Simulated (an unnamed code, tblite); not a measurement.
Cost and result up the ladder for the cluster C4⁻ (the lowest doublet isomer of a short search) (4 atoms). The state is a doublet with charge -1. Geometry: PBE-D4/def2-TZVPD.

```xyz
4

C     0.364    0.504    0.249
C    -1.062   -1.470   -0.726
C     1.062    1.470    0.726
C    -0.364   -0.504   -0.249
```

The unnamed code on 4 threads of Arm Neoverse V1 on a shared host; xTB runs through tblite. Times are rough, summed over both states, and most runs start from the orbitals of an earlier one. ωB97M-V/def2-TZVPD serves as the yardstick here, not as an exact answer. The other state is a quartet at its own geometry.

The xTB rows come from tblite. Correlated methods freeze 4 core orbitals. HOMO above LUMO, or a gap near zero within one spin, warns that the state may not be the lowest or that an electron is smeared out. The structure comes from a short search, and lower isomers may exist.

Run but left out: HF/STO-3G, MP2/def2-TZVPD, MP2/def2-TZVPPD (doublet: ⟨S²⟩ 1.03 to 1.23, where a pure state has 0.75); HF/def2-TZVPD, HF/def2-TZVPPD (doublet: a determinant that CCSD turns far, T1 0.047).

Correlated methods converge slowly with the basis.

xTB has no spin-polarisation term.

```tsv
level	functions	wall time	quartet − doublet (eV)	difference from ωB97M-V/def2-TZVPD (eV)	remarks
GFN1-xTB	16	–	3.82	0.83	–
GFN2-xTB	16	–	3.36	0.37	–
RPA@PBE/def2-TZVPD	148	8.2 s	2.89	-0.10	–
PBE-D4/def2-TZVPD	148	8.4 s	2.84	-0.15	HOMO above zero (quartet), gap within one spin near zero (quartet)
BLYP-D4/def2-TZVPD	148	8.9 s	2.89	-0.10	HOMO above zero (quartet)
PBE0-D4/def2-TZVPD	148	12 s	2.78	-0.21	HOMO above zero (quartet)
CAM-B3LYP-D4/def2-TZVPD (with forces)	148	15 s	2.89	-0.10	–
r2SCAN-D4/def2-TZVPD	148	30 s	2.76	-0.23	HOMO above zero (quartet)
B97M-V/def2-TZVPD	148	35 s	2.85	-0.14	HOMO above zero (quartet)
CCSD(T)/def2-TZVPPD	148	43 s	2.96	-0.03	large T1 (0.047) (doublet), spin-contaminated (⟨S²⟩ 1.03) (doublet), spin-contaminated (⟨S²⟩ 3.91) (quartet)
ωB97M-V/def2-TZVPD	148	44 s	2.99	0.00	–
```
